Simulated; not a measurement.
**Molecular dynamics of FH5SSi**

Input file:

```yaml
crystal:
  periodic: [false, false, false]
  atoms:
    - { symbol: Si, position_ang: [-0.246138, 0.043189, -0.127675] }
    - { symbol: H, position_ang: [-0.065575, -0.105795, 1.591484] }
    - { symbol: F, position_ang: [1.389248, -0.151341, -0.040122] }
    - { symbol: H, position_ang: [-0.37265, 1.461054, -0.513478] }
    - { symbol: H, position_ang: [-0.589906, -1.141759, -0.940338] }
    - { symbol: S, position_ang: [-2.590316, 0.180008, 0.689489] }
    - { symbol: H, position_ang: [-2.788202, -1.157341, 0.774732] }
    - { symbol: H, position_ang: [-0.988162, -0.000814, 1.513605] }
basis:
  gaussian: { orbitals: def2-SVP }
hamiltonian:
  xc: b3lyp
md:
  timestep: 0.5
  n_steps: 200
  ensemble: nve
  temperature: 100.0
  initial_velocities: maxwell_boltzmann
  seed: 5641
```

Launched with:

```bash
$ dft run input.yaml --threads 1 --pin off --max-ram 2048MiB --backend cpu --events-out ev --progress --plain --runs-dir out
```

It starts at the highest image of a converged band. Of that band: Neighbouring images differ by up to 1.5 eV, so the band resolves the path poorly. A vibrational analysis at the climbing image gives one clearly imaginary mode, 986i cm⁻¹: a first-order saddle point.

Output, in part (one step line in 4, the closing report, with atoms numbered from 0):

```
md step     0: t =     0.00 fs  T =   100.0 K  F+E_penalty+E_count = -21503.63331862 eV  E_kin = 0.077556 eV  conserved = -21503.55576262 eV  (24 SCF iters)
md step     4: t =     2.00 fs  T =    81.7 K  F+E_penalty+E_count = -21503.61905149 eV  E_kin = 0.063388 eV  conserved = -21503.55566346 eV  (23 SCF iters)
md step     8: t =     4.00 fs  T =    52.0 K  F+E_penalty+E_count = -21503.59587674 eV  E_kin = 0.040319 eV  conserved = -21503.55555766 eV  (23 SCF iters)
md step    12: t =     6.00 fs  T =    41.6 K  F+E_penalty+E_count = -21503.58787503 eV  E_kin = 0.032294 eV  conserved = -21503.55558131 eV  (23 SCF iters)
md step    16: t =     8.00 fs  T =    46.5 K  F+E_penalty+E_count = -21503.59168796 eV  E_kin = 0.036068 eV  conserved = -21503.55562012 eV  (23 SCF iters)
md step    20: t =    10.00 fs  T =    57.8 K  F+E_penalty+E_count = -21503.60035592 eV  E_kin = 0.044789 eV  conserved = -21503.55556658 eV  (25 SCF iters)
md step    24: t =    12.00 fs  T =    88.0 K  F+E_penalty+E_count = -21503.62381945 eV  E_kin = 0.068240 eV  conserved = -21503.55557934 eV  (24 SCF iters)
md step    28: t =    14.00 fs  T =   133.8 K  F+E_penalty+E_count = -21503.65945121 eV  E_kin = 0.103808 eV  conserved = -21503.55564321 eV  (25 SCF iters)
md step    32: t =    16.00 fs  T =   182.0 K  F+E_penalty+E_count = -21503.69669438 eV  E_kin = 0.141125 eV  conserved = -21503.55556898 eV  (25 SCF iters)
md step    36: t =    18.00 fs  T =   251.9 K  F+E_penalty+E_count = -21503.75089976 eV  E_kin = 0.195375 eV  conserved = -21503.55552463 eV  (25 SCF iters)
md step    40: t =    20.00 fs  T =   358.7 K  F+E_penalty+E_count = -21503.83375006 eV  E_kin = 0.278189 eV  conserved = -21503.55556098 eV  (25 SCF iters)
md step    44: t =    22.00 fs  T =   492.2 K  F+E_penalty+E_count = -21503.93741618 eV  E_kin = 0.381768 eV  conserved = -21503.55564833 eV  (25 SCF iters)
md step    48: t =    24.00 fs  T =   630.7 K  F+E_penalty+E_count = -21504.04481931 eV  E_kin = 0.489182 eV  conserved = -21503.55563717 eV  (25 SCF iters)
md step    52: t =    26.00 fs  T =   778.1 K  F+E_penalty+E_count = -21504.15907726 eV  E_kin = 0.603470 eV  conserved = -21503.55560767 eV  (25 SCF iters)
md step    56: t =    28.00 fs  T =   939.2 K  F+E_penalty+E_count = -21504.28410841 eV  E_kin = 0.728431 eV  conserved = -21503.55567705 eV  (25 SCF iters)
md step    60: t =    30.00 fs  T =  1095.9 K  F+E_penalty+E_count = -21504.40562838 eV  E_kin = 0.849934 eV  conserved = -21503.55569468 eV  (25 SCF iters)
md step    64: t =    32.00 fs  T =  1240.9 K  F+E_penalty+E_count = -21504.51804174 eV  E_kin = 0.962399 eV  conserved = -21503.55564295 eV  (25 SCF iters)
md step    68: t =    34.00 fs  T =  1385.4 K  F+E_penalty+E_count = -21504.63008846 eV  E_kin = 1.074440 eV  conserved = -21503.55564819 eV  (25 SCF iters)
md step    72: t =    36.00 fs  T =  1530.4 K  F+E_penalty+E_count = -21504.74261928 eV  E_kin = 1.186944 eV  conserved = -21503.55567523 eV  (25 SCF iters)
md step    76: t =    38.00 fs  T =  1668.7 K  F+E_penalty+E_count = -21504.84988725 eV  E_kin = 1.294188 eV  conserved = -21503.55569962 eV  (25 SCF iters)
md step    80: t =    40.00 fs  T =  1797.2 K  F+E_penalty+E_count = -21504.94945967 eV  E_kin = 1.393852 eV  conserved = -21503.55560778 eV  (30 SCF iters)
md step    84: t =    42.00 fs  T =  1932.3 K  F+E_penalty+E_count = -21505.05426873 eV  E_kin = 1.498612 eV  conserved = -21503.55565634 eV  (30 SCF iters)
md step    88: t =    44.00 fs  T =  2068.7 K  F+E_penalty+E_count = -21505.16009619 eV  E_kin = 1.604426 eV  conserved = -21503.55567031 eV  (31 SCF iters)
md step    92: t =    46.00 fs  T =  2200.7 K  F+E_penalty+E_count = -21505.26247813 eV  E_kin = 1.706782 eV  conserved = -21503.55569568 eV  (30 SCF iters)
md step    96: t =    48.00 fs  T =  2323.9 K  F+E_penalty+E_count = -21505.35796699 eV  E_kin = 1.802326 eV  conserved = -21503.55564075 eV  (29 SCF iters)
md step   100: t =    50.00 fs  T =  2443.2 K  F+E_penalty+E_count = -21505.45059129 eV  E_kin = 1.894869 eV  conserved = -21503.55572195 eV  (30 SCF iters)
md step   104: t =    52.00 fs  T =  2545.8 K  F+E_penalty+E_count = -21505.53016040 eV  E_kin = 1.974440 eV  conserved = -21503.55572024 eV  (30 SCF iters)
md step   108: t =    54.00 fs  T =  2630.0 K  F+E_penalty+E_count = -21505.59542288 eV  E_kin = 2.039706 eV  conserved = -21503.55571646 eV  (30 SCF iters)
md step   112: t =    56.00 fs  T =  2698.8 K  F+E_penalty+E_count = -21505.64871430 eV  E_kin = 2.093061 eV  conserved = -21503.55565370 eV  (29 SCF iters)
md step   116: t =    58.00 fs  T =  2759.8 K  F+E_penalty+E_count = -21505.69612351 eV  E_kin = 2.140376 eV  conserved = -21503.55574737 eV  (29 SCF iters)
md step   120: t =    60.00 fs  T =  2799.0 K  F+E_penalty+E_count = -21505.72653373 eV  E_kin = 2.170812 eV  conserved = -21503.55572160 eV  (29 SCF iters)
md step   124: t =    62.00 fs  T =  2820.0 K  F+E_penalty+E_count = -21505.74284310 eV  E_kin = 2.187118 eV  conserved = -21503.55572551 eV  (29 SCF iters)
md step   128: t =    64.00 fs  T =  2821.3 K  F+E_penalty+E_count = -21505.74379791 eV  E_kin = 2.188066 eV  conserved = -21503.55573199 eV  (29 SCF iters)
md step   132: t =    66.00 fs  T =  2795.5 K  F+E_penalty+E_count = -21505.72386914 eV  E_kin = 2.168058 eV  conserved = -21503.55581121 eV  (29 SCF iters)
md step   136: t =    68.00 fs  T =  2728.7 K  F+E_penalty+E_count = -21505.67205470 eV  E_kin = 2.116261 eV  conserved = -21503.55579404 eV  (29 SCF iters)
md step   140: t =    70.00 fs  T =  2625.4 K  F+E_penalty+E_count = -21505.59193147 eV  E_kin = 2.036178 eV  conserved = -21503.55575366 eV  (25 SCF iters)
md step   144: t =    72.00 fs  T =  2494.9 K  F+E_penalty+E_count = -21505.49069618 eV  E_kin = 1.934917 eV  conserved = -21503.55577902 eV  (25 SCF iters)
md step   148: t =    74.00 fs  T =  2333.0 K  F+E_penalty+E_count = -21505.36518525 eV  E_kin = 1.809414 eV  conserved = -21503.55577128 eV  (24 SCF iters)
md step   152: t =    76.00 fs  T =  2146.8 K  F+E_penalty+E_count = -21505.22069211 eV  E_kin = 1.664978 eV  conserved = -21503.55571366 eV  (25 SCF iters)
md step   156: t =    78.00 fs  T =  1954.7 K  F+E_penalty+E_count = -21505.07166212 eV  E_kin = 1.516019 eV  conserved = -21503.55564319 eV  (25 SCF iters)
md step   160: t =    80.00 fs  T =  1770.6 K  F+E_penalty+E_count = -21504.92891504 eV  E_kin = 1.373233 eV  conserved = -21503.55568244 eV  (26 SCF iters)
md step   164: t =    82.00 fs  T =  1591.6 K  F+E_penalty+E_count = -21504.79005573 eV  E_kin = 1.234402 eV  conserved = -21503.55565351 eV  (26 SCF iters)
md step   168: t =    84.00 fs  T =  1427.5 K  F+E_penalty+E_count = -21504.66273487 eV  E_kin = 1.107110 eV  conserved = -21503.55562453 eV  (25 SCF iters)
md step   172: t =    86.00 fs  T =  1289.5 K  F+E_penalty+E_count = -21504.55568166 eV  E_kin = 1.000104 eV  conserved = -21503.55557773 eV  (25 SCF iters)
md step   176: t =    88.00 fs  T =  1182.4 K  F+E_penalty+E_count = -21504.47266866 eV  E_kin = 0.917015 eV  conserved = -21503.55565391 eV  (25 SCF iters)
md step   180: t =    90.00 fs  T =  1098.0 K  F+E_penalty+E_count = -21504.40712576 eV  E_kin = 0.851560 eV  conserved = -21503.55556598 eV  (25 SCF iters)
md step   184: t =    92.00 fs  T =  1058.8 K  F+E_penalty+E_count = -21504.37666334 eV  E_kin = 0.821127 eV  conserved = -21503.55553623 eV  (25 SCF iters)
md step   188: t =    94.00 fs  T =  1078.2 K  F+E_penalty+E_count = -21504.39167587 eV  E_kin = 0.836195 eV  conserved = -21503.55548123 eV  (25 SCF iters)
md step   192: t =    96.00 fs  T =  1162.4 K  F+E_penalty+E_count = -21504.45708942 eV  E_kin = 0.901535 eV  conserved = -21503.55555485 eV  (25 SCF iters)
md step   196: t =    98.00 fs  T =  1301.8 K  F+E_penalty+E_count = -21504.56513206 eV  E_kin = 1.009611 eV  conserved = -21503.55552130 eV  (25 SCF iters)
md step   200: t =   100.00 fs  T =  1497.8 K  F+E_penalty+E_count = -21504.71722727 eV  E_kin = 1.161622 eV  conserved = -21503.55560541 eV  (24 SCF iters)
Total energy: -21504.71753688 eV, -790.2837930594 hartree
Atom 0 at    -0.457502     0.173681    -0.796934 Å, force    -1.357288     0.226165     1.690271 eV/Å
Atom 1 at     3.702571    -0.461332     6.552574 Å, force     0.027919    -0.008773    -0.052313 eV/Å
Atom 2 at     0.335507    -0.186469     0.562838 Å, force     3.401896    -0.370141    -0.103622 eV/Å
Atom 3 at    -0.056786     1.489043    -1.343940 Å, force    -0.141121     0.030373    -0.105532 eV/Å
Atom 4 at    -0.340730    -0.932181    -1.739129 Å, force     0.025996    -0.259646    -0.449506 eV/Å
Atom 5 at    -2.118961     0.100829     0.663809 Å, force    -1.554371     0.349212    -1.215771 eV/Å
Atom 6 at    -1.402841    -0.923941     1.172374 Å, force    -0.375055     0.024036     0.184064 eV/Å
Atom 7 at     4.051128    -0.571637     5.883468 Å, force    -0.027976     0.008773     0.052409 eV/Å
Dipole moment:     0.179945    -0.024784    -0.433641 e Å
```

The run went to its last step. The conserved energy stayed within 0.036 meV per atom of its start (net change 0.02 meV per atom), so the integration is sound. The kinetic energy rose, since the run started high on the potential surface and went downhill. It ends in pieces (FH3SSi + H2), so much of that is their flight and rotation, not heat. A run of 0.1 ps of so small a system gives no equilibrium averages. The orbitals stay closed-shell, which can raise the energy where a bond breaks towards radicals; this wasn't checked here.

Between its relaxed ends the band would form Si1–S6, H2–H8 and break Si1–H2, S6–H8. These pairs go: Si1–S6 2.49 → 2.21 Å, H2–H8 0.93 → 0.76 Å, Si1–H2 1.74 → 8.47 Å, S6–H8 1.81 → 8.11 Å. In the last frame they stand as after the step (other bonds may differ from the relaxed reactants and products). It ends as FH3SSi + H2. Pairs count as bonded within 1.25 times the sum of covalent radii (0.12 Å more for H–H).

Last frame:

```xyz
8
Properties=species:S:1:pos:R:3
Si -0.458 0.174 -0.797
H 3.703 -0.461 6.553
F 0.336 -0.186 0.563
H -0.057 1.489 -1.344
H -0.341 -0.932 -1.739
S -2.119 0.101 0.664
H -1.403 -0.924 1.172
H 4.051 -0.572 5.883
```

Time of the run: 12 min on 1 thread of Arm Neoverse N1 (shared host), peak memory 0.13 GiB.
